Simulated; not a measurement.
Molecular dynamics of C₂H₇B

Input:

```yaml
crystal:
  periodic: [false, false, false]
  atoms:
    - { symbol: B, position_ang: [0.0946, -0.2399, -0.2439] }
    - { symbol: H, position_ang: [1.2007, -0.0084, -1.2476] }
    - { symbol: C, position_ang: [-0.9629, 0.3776, -1.0021] }
    - { symbol: H, position_ang: [0.423, 0.5907, -1.1261] }
    - { symbol: C, position_ang: [0.4759, -0.421, 1.2759] }
    - { symbol: H, position_ang: [-1.9238, 0.6566, -0.5717] }
    - { symbol: H, position_ang: [-1.0355, 0.4339, -2.081] }
    - { symbol: H, position_ang: [0.8481, -1.4191, 1.4999] }
    - { symbol: H, position_ang: [-0.3788, -0.2477, 1.9262] }
    - { symbol: H, position_ang: [1.2586, 0.2773, 1.5702] }
magnetization:
  spin_polarized: true
basis:
  gaussian: { orbitals: "6-31G" }
hamiltonian:
  xc: pbe
  dispersion: d4
md:
  timestep: 0.5
  n_steps: 150
  ensemble: nve
  temperature: 300.0
  initial_velocities: maxwell_boltzmann
  seed: 445721
```

Run as:

```bash
$ dft run input.yaml --threads 1 --pin off --max-ram 2048MiB --backend cpu --events-out ev --progress --plain --runs-dir out
```

It starts from a rough guess of a transition structure, not a stationary point.

Output, in part (step lines, the closing report, with atoms numbered from 0):

```
md step     0: t =     0.00 fs  T =   300.0 K  F+E_penalty+E_count = -2856.48969582 eV  E_kin = 0.310224 eV  conserved = -2856.17947182 eV  (25 SCF iters)
[... lines left out ...]
Total energy: -2857.60381769 eV, -105.0150033468 hartree
Atom 0 at     0.018741    -0.575925    -0.314033 Å, force     3.078207    -1.266171     1.525666 eV/Å
Atom 1 at     0.582166    -1.135617    -1.183013 Å, force     0.735100    -1.250201    -0.027391 eV/Å
Atom 2 at    -0.895048     0.382341    -0.907983 Å, force    -1.623260     6.609144    -1.238442 eV/Å
Atom 3 at    -1.637785     0.895642    -0.143862 Å, force    -0.143291    -1.255025    -1.758709 eV/Å
Atom 4 at     0.539052    -0.247181     1.200541 Å, force    -1.370070     0.040881     0.537258 eV/Å
Atom 5 at    -0.955835     0.587364    -2.071610 Å, force    -1.166214    -1.222698     1.985942 eV/Å
Atom 6 at    -0.278089     1.428470    -0.799598 Å, force     0.111664    -1.707541     0.191468 eV/Å
Atom 7 at     0.860050    -0.838659     2.129272 Å, force    -0.727349    -0.185512    -1.503288 eV/Å
Atom 8 at    -0.333779     0.412110     1.496320 Å, force     0.816205    -0.168262     0.648381 eV/Å
Atom 9 at     1.408095     0.409925     1.070997 Å, force     0.289008     0.405385    -0.360886 eV/Å
Dipole moment:    -0.014345     0.275094     0.033546 e Å
```

The steps, from the saved trajectory:

```csv
time (fs),T (K),potential energy less start (eV),conserved less start (meV/atom)
0.0,300,0.000,0.00
2.5,349,-0.049,0.13
5.0,889,-0.609,-0.01
7.5,1538,-1.281,-0.06
10.0,2207,-1.975,-0.26
12.5,2295,-2.066,-0.31
15.0,1747,-1.496,0.01
17.5,1583,-1.326,0.09
20.0,2022,-1.783,-0.33
22.5,1986,-1.746,-0.22
25.0,1685,-1.434,-0.17
27.5,1387,-1.125,-0.11
30.0,1144,-0.873,-0.08
32.5,1253,-0.986,-0.04
35.0,1655,-1.404,-0.34
37.5,1634,-1.382,-0.22
40.0,1436,-1.174,-0.01
42.5,1730,-1.479,-0.01
45.0,2398,-2.174,-0.39
47.5,2337,-2.109,-0.35
50.0,1596,-1.339,0.03
52.5,1327,-1.061,0.01
55.0,1678,-1.427,-0.20
57.5,1945,-1.703,-0.21
60.0,1896,-1.655,-0.44
62.5,1212,-0.942,0.09
65.0,1247,-0.980,-0.13
67.5,1607,-1.353,-0.08
70.0,1913,-1.672,-0.40
72.5,1599,-1.345,-0.09
75.0,1376,-1.114,-0.10
```

All steps were run. The conserved energy stayed within 0.45 meV per atom of its start (net change -0.099 meV per atom), so the integration is sound. The system heated up, since it started high on the potential surface and ran downhill. A run of 0.075 ps of so small a system gives no equilibrium averages. The orbitals stay closed-shell, which can raise the energy where a bond breaks towards radicals; this wasn't checked here. Limits of this set-up: no polarisation functions.

The step under study would form H2–H4 and break B1–H2, C3–H4. These pairs go: H2–H4 0.99 → 3.18 Å, B1–H2 1.51 → 1.18 Å, C3–H4 1.41 → 1.18 Å. In the last frame they stand as before the step (other bonds may differ from the relaxed reactants and products). Also parted: B1–H4 1.26 → 2.22 Å. It ends as one piece, C2H7B. Pairs count as bonded within 1.25 times the sum of covalent radii (0.12 Å more for H–H).

Last frame:

```xyz
10
Properties=species:S:1:pos:R:3
B 0.019 -0.576 -0.314
H 0.582 -1.136 -1.183
C -0.895 0.382 -0.908
H -1.638 0.896 -0.144
C 0.539 -0.247 1.200
H -0.956 0.587 -2.072
H -0.278 1.429 -0.800
H 0.860 -0.839 2.129
H -0.334 0.412 1.496
H 1.408 0.410 1.071
```

The run took 4.7 min on 1 thread of Arm Neoverse V1, on a shared host, peak memory 0.1 GiB.
